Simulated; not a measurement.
Molecule: CH2N, net charge 0, doublet state. It need not be the lowest isomer of its formula. 
Structure (B3LYP-D3(BJ)/def2-TZVP minimum search):
SMILES: [N][CH2]
```xyz
4

C     -0.0120     0.0143    -0.5005
N      0.0177    -0.0210     0.7362
H      0.8654     0.3150    -1.0886
H     -0.9171    -0.2537    -1.0620
```
Charge 0, spin multiplicity 2.

Property: vertical ionisation energy (to the singlet state of charge +1; each state is the SCF solution reached for its spin; the UHF <S^2> is 0.93 for the doublet (pure: 0.75); for the singlet the Hartree-Fock reference is unstable and T1 is 0.039), in eV. Cores are frozen in the correlated levels unless marked. UHF or UKS for open shells. Spin-orbit coupling is left out. No relativistic terms. Basis-set limits of correlation are two-point, X^-3; Hartree-Fock from the larger set.

CCSD(T)/CBS(def2-TZVPPD,def2-QZVPPD) gives 10.58 eV.

Problem. Another calculation gave 10.48 eV. Which level was it?
A) wB97X-V/def2-TZVPD
B) wB97M-V/def2-TZVPD
C) B3LYP/def2-TZVPD

Solution. B, wB97M-V/def2-TZVPD. The others give 10.72 (B3LYP), 10.61 (wB97X-V) eV.
